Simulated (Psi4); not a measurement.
**C2H5N (aziridine) at B3LYP/6-31G(d) (spherical functions)**

Aim: the vertical ionisation energy of C2H5N (aziridine) at B3LYP/6-31G* (spherical functions), from 2 runs. 

Program for the calculation: Psi4 1.11.

**1. Starting point**

The species is C2H5N (8 atoms), meant as a singlet with charge 0. As SMILES, `C1CN1`. The shape is that of a PBE0-D4/def2-TZVP optimisation.

Bond lengths: C1–C2 1.474 Å, C1–N3 1.458 Å, C2–N3 1.458 Å, C1–H4 1.085 Å, C1–H5 1.084 Å, C2–H6 1.084 Å, C2–H7 1.085 Å, N3–H8 1.013 Å. Some angles: C1–C2–N3 59.6°, C2–C1–N3 59.6°, C1–N3–C2 60.7°, C1–C2–H6 119.8°, C1–C2–H7 117.8°, N3–C2–H6 114.9°, N3–C2–H7 118.8°, C2–C1–H4 117.8°, C2–C1–H5 119.8°, N3–C1–H4 118.8°.

**2. Energy and forces at B3LYP/6-31G(d) (spherical functions)**

The input, calc.py:

```python
import psi4

psi4.set_memory(2200000000)
psi4.set_num_threads(1)
psi4.set_output_file('psi4.out', False)

molecule = psi4.geometry("""
C     -0.441950     0.372860    -0.526630
C      0.701820     0.041300     0.342680
N     -0.646410    -0.379240     0.705850
H     -0.523890    -0.146250    -1.476300
H     -0.850360     1.377350    -0.521460
H      1.130680     0.803020     0.984310
H      1.406100    -0.705720    -0.009460
H     -0.775990    -1.363310     0.501020
symmetry c1
""")

psi4.set_options({
    'puream': True,
    'e_convergence': 1e-09,
    'd_convergence': 1e-08,
    'scf_type': 'pk',
    'dft_radial_points': 99,
    'dft_spherical_points': 590,
})

result, w = psi4.gradient('b3lyp/6-31G*', return_wfn=True)
psi4.oeprop(w, 'LOWDIN_CHARGES', 'WIBERG_LOWDIN_INDICES', 'DIPOLE', title='B3LYP')
print('gradient / Eh bohr^-1')
print(result.np.round(6))
print(f'energy = {w.energy():.10f} Eh')
```

Run with:

```bash
$ python calc.py
```

psi4.out:

```text
[...]
  Running in c1 symmetry.
[...]
  Nuclear repulsion =   76.577779518895539
[...]
  Multiplicity = 1
[...]
  Nalpha       = 12
  Nbeta        = 12
[...]
    Number of basis functions: 52
[...]
   @RKS iter   1:  -133.69328477310273   -6.62832e-02   1.25291e-02 DIIS/ADIIS
[...]
   @RKS iter  10:  -133.91643277475345   -6.82121e-13   1.77048e-09 DIIS
[...]
    Orbital Energies [Eh]
    ---------------------
    Doubly Occupied:
       1A    -14.317900     2A    -10.201780     3A    -10.201565
       4A     -0.955777     5A     -0.654975     6A     -0.612555
       7A     -0.519583     8A     -0.466771     9A     -0.373503
      10A     -0.340484    11A     -0.331215    12A     -0.242134
[...]
  @RKS Final Energy:  -133.91643277475345
   => Energetics <=
    Nuclear Repulsion Energy =             76.5777795188955395
    One-Electron Energy =                -331.1159743181593171
    Two-Electron Energy =                 136.5319108515739970
    DFT Exchange-Correlation Energy =     -15.9101488270636775
    Empirical Dispersion Energy =           0.0000000000000000
    VV10 Nonlocal Energy =                  0.0000000000000000
    Total Energy =                       -133.9164327747534458
[...]
  -Total Gradient:
     Atom            X                  Y                   Z
    ------   -----------------  -----------------  -----------------
       1        0.003169605278    -0.003412189901     0.006767126660
       2       -0.008022584539    -0.000161207708    -0.001742992020
       3        0.006554694635     0.001012045797    -0.008236060498
       4        0.000434637406     0.000338019507     0.002910898999
       5        0.001367383908    -0.002207291792     0.000860203327
       6       -0.001838903030    -0.001281272622    -0.001566481254
       7       -0.002637961717     0.001229663294     0.000575337868
       8        0.000973272244     0.004484413498     0.000432609633
[...]
 Multipole Moments:
 ------------------------------------------------------------------------------------
     Multipole            Electronic (a.u.)      Nuclear  (a.u.)        Total (a.u.)
 ------------------------------------------------------------------------------------
 L = 1.  Multiply by 2.5417464519 to convert [e a0] to [Debye]
 Dipole X            :         -0.6375108            0.9675909            0.3300802
 Dipole Y            :         -0.2831351            0.0092730           -0.2738622
 Dipole Z            :          0.7308020           -1.2695430           -0.5387410
 Magnitude           :                                                    0.6886184
[...]
```

Standard output:

```text
gradient / Eh bohr^-1
[[ 0.00317  -0.003412  0.006767]
 [-0.008023 -0.000161 -0.001743]
 [ 0.006555  0.001012 -0.008236]
 [ 0.000435  0.000338  0.002911]
 [ 0.001367 -0.002207  0.00086 ]
 [-0.001839 -0.001281 -0.001566]
 [-0.002638  0.00123   0.000575]
 [ 0.000973  0.004484  0.000433]]
energy = -133.9164327748 Eh
```

Wall time 9 s (1 thread of Intel Xeon 6975P-C (Granite Rapids), shared host); peak memory 0.9 GiB.

**3. The doublet cation**

The input, c2h5n.xyz:

```xyz
8
C2H5N
C     -0.441950     0.372860    -0.526630
C      0.701820     0.041300     0.342680
N     -0.646410    -0.379240     0.705850
H     -0.523890    -0.146250    -1.476300
H     -0.850360     1.377350    -0.521460
H      1.130680     0.803020     0.984310
H      1.406100    -0.705720    -0.009460
H     -0.775990    -1.363310     0.501020
```

The input, calc.py:

```python
import psi4

psi4.set_memory('2200 MB')
psi4.set_num_threads(1)
psi4.core.set_output_file('c2h5n.out', False)

with open('c2h5n.xyz') as f:
    atoms = ''.join(f.readlines()[2:])
m = psi4.geometry('1 2\n' + atoms + 'symmetry c1\nno_reorient\nno_com')

psi4.set_options({
    'basis': '6-31G*',
    'reference': 'uks',
    'puream': True,
    'e_convergence': 1e-09,
    'd_convergence': 1e-08,
    'scf_type': 'pk',
    'dft_radial_points': 99,
    'dft_spherical_points': 590,
    'maxiter': 100,
})

result = psi4.gradient('B3LYP', molecule=m)
print('gradient / Eh bohr^-1')
print(result.np.round(6))
```

Run with:

```bash
$ python calc.py
```

c2h5n.out:

```text
[...]
  Running in c1 symmetry.
[...]
  Nuclear repulsion =   76.577779518895539
[...]
  Multiplicity = 2
[...]
  Nalpha       = 12
  Nbeta        = 11
[...]
    Number of basis functions: 52
[...]
   @UKS iter   1:  -133.48128841755280    1.45713e-01   7.59412e-03 DIIS/ADIIS
[...]
   @UKS iter  14:  -133.56501927702698   -5.11591e-13   1.61124e-09 DIIS
[...]
   @S^2 Observed:                7.527951950E-01
[...]
  @UKS Final Energy:  -133.56501927702698
   => Energetics <=
    Nuclear Repulsion Energy =             76.5777795188955395
    One-Electron Energy =                -323.8617639306594356
    Two-Electron Energy =                 129.3444162931941435
    DFT Exchange-Correlation Energy =     -15.6254511584572171
    Empirical Dispersion Energy =           0.0000000000000000
    VV10 Nonlocal Energy =                  0.0000000000000000
    Total Energy =                       -133.5650192770269769
  UHF NO Occupations:
  HONO-2 :   10  A 1.9997879
  HONO-1 :   11  A 1.9992541
[...]
 Multipole Moments:
 ------------------------------------------------------------------------------------
     Multipole            Electronic (a.u.)      Nuclear  (a.u.)        Total (a.u.)
 ------------------------------------------------------------------------------------
 L = 1.  Multiply by 2.5417464519 to convert [e a0] to [Debye]
 Dipole X            :          4.7495908           -4.8738115           -0.1242207
 Dipole Y            :          0.0275779           -0.3866947           -0.3591167
 Dipole Z            :         -6.2386734            6.2651224            0.0264490
 Magnitude           :                                                    0.3809136
[...]
  -Total Gradient:
     Atom            X                  Y                   Z
    ------   -----------------  -----------------  -----------------
       1        0.030227344535    -0.022849409250     0.007864138842
       2       -0.021319159562    -0.007901393421    -0.031314616854
       3       -0.034058022804     0.019562992126     0.052276772394
       4        0.012589633707     0.004882708214    -0.000440850750
       5       -0.006132126866    -0.008361961827    -0.000789278919
       6       -0.000949655614    -0.009867608583     0.003157489638
       7       -0.000460851654     0.008666451578    -0.010358327044
       8        0.020102857899     0.015870368370    -0.020394533183
[...]
```

Standard output:

```text
gradient / Eh bohr^-1
[[ 0.030227 -0.022849  0.007864]
 [-0.021319 -0.007901 -0.031315]
 [-0.034058  0.019563  0.052277]
 [ 0.01259   0.004883 -0.000441]
 [-0.006132 -0.008362 -0.000789]
 [-0.00095  -0.009868  0.003157]
 [-0.000461  0.008666 -0.010358]
 [ 0.020103  0.01587  -0.020395]]
```

It took 16 s on 1 thread of Intel Xeon 6975P-C (Granite Rapids), shared host; peak memory 0.89 GiB.

**4. Outcome**

At B3LYP/6-31G* (spherical functions):

```
                                          quantity          value
                       singlet C2H5N: total energy  -133.91643 Eh
                      singlet C2H5N: dipole moment         1.75 D
                        singlet C2H5N: HOMO energy       -6.59 eV
                        singlet C2H5N: LUMO energy        2.22 eV
                      singlet C2H5N: HOMO–LUMO gap        8.81 eV
           singlet C2H5N: largest force on an atom     0.544 eV/Å
                      doublet cation: total energy  -133.56502 Eh
doublet cation: HOMO energy (highest over α and β)      -16.31 eV
 doublet cation: LUMO energy (lowest over α and β)      -12.49 eV
                              doublet cation: ⟨S²⟩          0.753
          doublet cation: largest force on an atom     3.362 eV/Å
vertical ionisation energy (to the doublet cation)       9.562 eV
```

The vertical ionisation energy comes to 9.56 eV (923 kJ/mol). The largest force (singlet C2H5N) is 0.54 eV/Å: the shape isn't a stationary point for this species at this level. −ε(HOMO) before ionisation, 6.59 eV, is 2.97 eV below this ionisation energy.
